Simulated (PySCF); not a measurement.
Isomers of C5H6.

All values: PBE0/def2-SVPD (PySCF) at PBE0-D3(BJ)/def2-SVP geometries, gas phase, one conformer each. Core orbitals are frozen in the response; Δα² is half the sum of the squared differences of the principal polarisabilities.

Problem. Rank by polarisability anisotropy Δα, lowest first.
A. `[CH2:1]=[CH:2][CH:3]1[CH:4]=[CH:5]1` with C1–C2–C3–C4 -150°
B. `[CH2:1]=[CH:2][C:3]1=[CH:4][CH2:5]1` with C1–C2–C3–C4 180°
C. 1,2,3-pentatriene (`C=C=C=CC`)
D. bicyclo[2.1.0]pent-2-ene (`C1=C[C@H]2C[C@@H]12`)
E. `CC=C1C=C1`
F. cyclopropylacetylene (`C#CC1CC1`)

Solution. D (1.68 Å³), F (4.52 Å³), A (4.75 Å³), E (5.56 Å³), B (6.46 Å³), C (12.88 Å³).

Problem. Rank by HOMO energy, lowest first.
A. `CC=C1C=C1`
B. `[CH2:1]=[CH:2][C:3]1=[CH:4][CH2:5]1` with C1–C2–C3–C4 180°
C. `[CH2:1]=[CH:2][CH:3]1[CH:4]=[CH:5]1` with C1–C2–C3–C4 -150°
D. bicyclo[2.1.0]pent-2-ene (`C1[C@@H]2[C@H]1C=C2`)
E. cyclopropylacetylene, `C#CC1CC1`

Solution. E (-7.22 eV), C (-6.90 eV), B (-6.61 eV), D (-6.43 eV), A (-5.67 eV).

Problem. Rank by mean static polarisability, lowest first.
A. 1,2,3-pentatriene (`C=C=C=CC`)
B. cyclopropylacetylene (`C#CC1CC1`)
C. bicyclo[2.1.0]pent-2-ene, `C1=C[C@H]2C[C@@H]12`
D. `[CH2:1]=[CH:2][CH:3]1[CH:4]=[CH:5]1` with C1–C2–C3–C4 -150°
E. `C#C/C=C\C`

Solution. C (7.92 Å³), B (8.47 Å³), D (8.83 Å³), E (9.32 Å³), A (10.96 Å³).

All values together:

| SMILES | μ (D) | HOMO (eV) | LUMO (eV) | α (Å³) | Δα (Å³) | ΔSCF removal energy (eV) |
| --- | --- | --- | --- | --- | --- | --- |
| C#CC1CC1 | 0.96 | -7.22 | 0.66 | 8.47 | 4.52 | 9.36 |
| C=CC1C=C1 | 0.94 | -6.90 | -0.41 | 8.83 | 4.75 | 8.97 |
| C1=C[C@H]2C[C@@H]12 | 0.46 | -6.43 | -0.11 | 7.92 | 1.68 | 8.59 |
| CC=C1C=C1 | 1.84 | -5.67 | -0.55 | 8.87 | 5.56 | 7.72 |
| C=CC1=CC1 | 0.55 | -6.61 | -1.15 | 9.31 | 6.46 | 8.60 |
| C=C=C=CC | 0.77 | -6.72 | -1.39 | 10.96 | 12.88 | 8.66 |
| C=C1C=C1C | 2.59 | -5.76 | -0.21 | 8.98 | 5.00 | 7.82 |
| C#C/C=C\C | 0.88 | -6.85 | -0.78 | 9.32 | 6.57 | 8.88 |

Conformers: `[CH2:1]=[CH:2][CH:3]1[CH:4]=[CH:5]1` with C1–C2–C3–C4 -150°; `[CH2:1]=[CH:2][C:3]1=[CH:4][CH2:5]1` with C1–C2–C3–C4 180°.

Problem. By how much does the ΔSCF value exceed −ε(HOMO) over the species that have both?

Solution. By 1.94 to 2.15 eV, 2.05 eV on average, over 8 species.

Run times: 8 timed runs behind this (TDDFT PBE0/def2-SVPD; inputs of 11 atoms) took 16 to 66 s of wall time each (median 35 s), on one thread of Arm Neoverse V1 (where recorded). Some hosts were shared with other jobs.
